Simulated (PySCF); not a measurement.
# Telling isomers of C$_{3}$H$_{5}$F apart by NMR

PySCF calculation with geometry: GFN2-xTB, PBE0/pcSseg-1 with gauge-including orbitals and J: B3LYP/pcJ-1; no solvent, non-relativistic Hamiltonian, one averaged value for each set of equivalent atoms, a single conformation.

Chemical shifts δ = σref − σ; 1H (31.72 ppm) and 13C (186.93 ppm) against TMS, all at this level. Multiplet labels drop J under 1 Hz and among equivalent protons, and merge close values. Unscaled 3J(H,H) run several per cent high. One-bond C–F couplings are unscaled and too large by tens of Hz. Shifts are as computed. Against solution values, carbons near 30 ppm lie about +3 ppm off and those near 130 ppm about +5 ppm. Of 1211 compounds with measured shifts, 218 miss one by over three times the rms of a fit or turn the order of signals round; such compounds aren't used in these exercises.

(1) Tabulate the signals of `C=C(C)F`, `FC1CC1` and their relative energies.

(2) What is the quickest way to tell C=C(C)F from FC1CC1?

Results:

(1) 
```json
{"SMILES": "C=C(C)F", "carbon types": "1×C 1×CH2 1×CH3", "δC": "175.0, 95.5, 21.0", "δH": "4.75 (dd, 1H), 4.41 (ddq, 1H), 2.00 (dd, 3H)", "E rel. (kcal/mol)": "0.0"}
{"SMILES": "FC1CC1", "carbon types": "1×CH 2×CH2", "δC": "71.1, 6.8", "δH": "4.59 (dtt, 1H), 0.90 (m, 2H), 0.46 (m, 2H)", "E rel. (kcal/mol)": "10.5"}
```

Energies are electronic energies at PBE0/pcSseg-1 on these geometries, without zero-point or thermal terms, each for the one conformer computed, which needn't be the lowest.

(2) Count the carbon signals: 3 against 2. The first has a fully substituted alkene carbon (C) at 175.0 ppm, the second a three-membered-ring carbon (CH) at 71.1 ppm.

Wall-clock times with 9 atoms in the input: PBE0/pcSseg-1 NMR shielding (2 runs), 6.7 to 7.9 s each; B3LYP/pcJ-1 indirect spin-spin coupling (2 runs), 18 to 20 s each. They ran on one thread (processor not recorded). Each time covers all that its run computed.
